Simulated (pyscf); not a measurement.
## Four-centre exchange: `[SiH3][AsH2]` + `[GaH3]` → `[SiH3][AsH][GaH2]` + `[H][H]`

Gas phase, singlet surface, charge 0. Bonds broken: As1–H3, Ga8–H9. Bonds formed: As1–Ga8, H3–H9. Single points on ωB97X-D3(BJ)/def2-SVP structures (PySCF, gas phase).

Transition state (Å):

```xyz
11

As    -0.5855    -1.1845    -0.0601
Si     0.4690     0.5686     1.0867
H     -1.6709    -0.6765    -1.4427
H     -1.6384    -1.4499     0.9966
H      1.2530    -0.0122     2.2159
H     -0.4807     1.5801     1.6361
H      1.3940     1.2267     0.1248
Ga    -2.0789     0.9081    -0.8272
H     -2.3956    -0.1196    -2.1476
H     -3.3036     0.9364     0.1161
H     -1.0386     1.9564    -1.2996
```

One imaginary mode, 1267i cm⁻¹; descent along it reached the two sides named, in the forms told below.

```
bond     change  reactant side (Å)  saddle  product side
-------  ------  -----------------  ------  ------------
As1–H3   breaks              1.530   1.830           3.4
Ga8–H9   breaks              1.570   1.703         2.578
As1–Ga8   forms                3.3     2.7         2.402
H3–H9     forms              2.459   1.154         0.763
```

Electronic energies relative to the separated reactants (kcal/mol):

| level | barrier | reaction energy | reverse barrier |
|---|---|---|---|
| ωB97X-D3(BJ)/def2-TZVP | 12.2 | -18.8 | 30.9 |
| PBE/def2-TZVP | 9.7 | -14.2 | 23.9 |
| r²SCAN/def2-TZVP | 9.6 | -15.2 | 24.8 |
| B3LYP-D3(BJ)/def2-TZVP | 15.2 | -12.1 | 27.2 |
| PBE0-D3(BJ)/def2-TZVP | 10.3 | -14.8 | 25.0 |
| M06-2X/def2-TZVP | 14.2 | -16.4 | 30.6 |
| ωB97M-D3(BJ)/def2-TZVP | 17.9 | -11.2 | 29.1 |
| HF/def2-TZVP | 38.4 | -1.7 | 40.1 |

With ωB97M-D3(BJ)/def2-TZVP energies and thermal terms (ideal gas, 1 atm, RRHO with modes under 100 cm⁻¹ raised to 100, one conformer, R ln 2 for chiral ones without a mode under 150 cm⁻¹), in kcal/mol:

```csv
T (K),ΔH‡,ΔG‡,ΔH,ΔG
298,18.2,29.0,-11.5,-9.1
600,18.5,39.9,-10.2,-7.2
900,19.1,50.5,-9.4,-6.0
1200,19.8,60.8,-8.9,-4.9
```

On the reactant side the descent ends in a complex, 6.5 kcal/mol under the separated species and 18.7 kcal/mol under the saddle at ωB97X-D3(BJ)/def2-TZVP. At the saddle there is also a short Ga–H contact that neither side keeps. The H₃Si–AsH–GaH₂ minimum used here is sharply bent at As, which brings Ga close to the SiH₃ group; silicon has no lone pair to give, so this is no dative Si→Ga bond. One saddle was located; it need not be the lowest between these sides. Elements up to Kr have no core potential and no relativistic terms here.
